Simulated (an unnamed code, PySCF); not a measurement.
System: O$_{2}$ (charge 0, triplet). SMILES: O=O
Coordinates optimised at B3LYP-D3(BJ)/def2-TZVP (unnamed code):
```
O
O 1 1.2043
```
Charge 0, spin multiplicity 3.

Quantity: vertical singlet-triplet gap (E(singlet) - E(triplet); the singlet is one closed-shell determinant, which may describe it poorly; each state is the SCF solution reached for its spin; for the singlet the Hartree-Fock reference is unstable and T1 is 0.015), in eV. Conventions: valence correlation only, UHF/UKS for unpaired electrons, spin-orbit terms neglected. No relativistic terms. CBS marks a two-point X^-3 extrapolation of the correlation energy; Hartree-Fock from the larger set.

| level | program | vertical singlet-triplet gap (eV) |
|---|---|---|
| HF/def2-SVPD | unnamed code | 2.35 |
| HF/def2-TZVPPD | unnamed code | 2.35 |
| HF/def2-QZVPPD | unnamed code | 2.35 |
| r2SCAN/def2-TZVPD | unnamed code | 1.93 |
| BHLYP/def2-TZVPD | unnamed code | 1.85 |
| M06-2X/def2-TZVPD | PySCF | 1.61 |
| MP2/def2-TZVPPD | unnamed code | 1.31 |

Problem. Estimate the value at CCSD(T)/CBS(aug-cc-pVTZ,aug-cc-pVQZ) as computed with the unnamed code.

Solution. 1.27 eV, so MP2/def2-TZVPPD differs from it by 0.04 eV.
